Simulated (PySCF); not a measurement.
**SiO2 (silicon dioxide molecule): FCI/STO-3G**

Aim: the vertical ionisation energy of SiO2 (silicon dioxide molecule) at FCI/STO-3G, from 2 runs. Input form: a Python script.

Program for the calculation: PySCF 2.14.0.

7 further runs of the same task are left out: 7 set aside as unsound or not needed.

### Step 1. The system as given

The species is SiO2 (3 atoms), meant as a singlet with charge 0. SMILES: `O=[Si]=O`. Geometry: relaxed at PBE0-D4/def2-TZVP.

Bond lengths: O1–Si2 1.506 Å, Si2–O3 1.506 Å. Angles: O1–Si2–O3 180.0°.

### Step 2. The energy at FCI/STO-3G

The input, calc.py:

```python
# O=[Si]=O
from pyscf import gto, scf, mcscf
from pyscf import fci

mol = gto.M(
    atom='''
O      1.318519     2.323607     0.980314
Si    -0.000019     0.000000     0.000000
O     -1.318519    -2.323626    -0.980314
''',
    spin=0,
    unit='bohr',
    basis='sto-3g',
    verbose=3,
    max_memory=1860,
)

mf = scf.RHF(mol)
mf.conv_tol = 1e-10
mf.kernel()
if not mf.converged:
    mf = mf.newton().run(mf.mo_coeff, mf.mo_occ)

cas = mcscf.CASCI(mf, mf.mo_coeff.shape[-1] - 7, (mol.nelec[0] - 7, mol.nelec[1] - 7))  # full CI above the frozen core
cas.fcisolver = fci.direct_spin0.FCI(mol)  # even spin states alone
cas.kernel()
print('<S^2> = %.4f' % cas.fcisolver.spin_square(cas.ci, cas.ncas, cas.nelecas)[0])
etot = cas.e_tot
print('Final energy', etot)
```

The run is started by

```sh
$ OMP_NUM_THREADS=1 python calc.py
```

Log:

```text
converged SCF energy = -433.136469629863
CASCI E = -433.363114441855  E(CI) = -57.6677142885061  S^2 = 0.0000000
<S^2> = 0.0000
Final energy -433.3631144418546
```

Run time: 5.1 s. Hardware: 1 thread of Arm Neoverse V1, shared host; peak memory 0.17 GiB.

### Step 3. The doublet cation, same level

The input, run.py:

```python
from pyscf import gto, scf, mcscf

mol = gto.Mole()
mol.atom = '''
O      1.318519     2.323607     0.980314
Si    -0.000019     0.000000     0.000000
O     -1.318519    -2.323626    -0.980314
'''
mol.basis = 'sto-3g'
mol.charge = 1
mol.spin = 1
mol.verbose = 3
mol.unit = 'bohr'
mol.max_memory = 1860
mol.build()

calc0 = scf.ROHF(mol)
calc0.conv_tol = 1e-10
calc0.kernel()
if not calc0.converged:
    calc0 = calc0.newton().run(calc0.mo_coeff, calc0.mo_occ)

cas = mcscf.CASCI(calc0, calc0.mo_coeff.shape[-1] - 7, (mol.nelec[0] - 7, mol.nelec[1] - 7))  # full CI above the frozen core
cas.fix_spin_(ss=0.75)
cas.kernel()
etot = cas.e_tot
print('Final energy', etot)
```

The run is started by

```sh
$ OMP_NUM_THREADS=1 python run.py
```

Log:

```text
converged SCF energy = -432.884909705553
CASCI E = -433.137221252075  E(CI) = -57.4384133907029  S^2 = 0.7500000
Final energy -433.13722125207477
```

It took 13 s on 1 thread of Arm Neoverse V1, shared host; peak memory 0.2 GiB.

### Step 4. Summary of results

At FCI/STO-3G, 7 core orbitals frozen:

```
                                                   quantity          value
                                 singlet SiO2: total energy  -433.36311 Eh
         singlet SiO2: dipole moment (Hartree–Fock density)         0.00 D
          singlet SiO2: HOMO energy (Hartree–Fock orbitals)       -7.80 eV
          singlet SiO2: LUMO energy (Hartree–Fock orbitals)        8.03 eV
        singlet SiO2: HOMO–LUMO gap (Hartree–Fock orbitals)       15.84 eV
  singlet SiO2: correlation energy (7 core orbitals frozen)     -226.6 mEh
                               doublet cation: total energy  -433.13722 Eh
doublet cation: correlation energy (7 core orbitals frozen)     -252.3 mEh
         vertical ionisation energy (to the doublet cation)       6.147 eV
```

The vertical ionisation energy comes to 6.15 eV (142 kcal/mol). In a minimal basis such a difference can be off by several eV, whatever the method. Mulliken charges (singlet SiO2) of the mean-field density run from -0.47 on O1 to +0.95 on Si2; they depend strongly on the basis. Mulliken charges (doublet cation) of the mean-field density run from -0.17 on O1 to +1.34 on Si2.
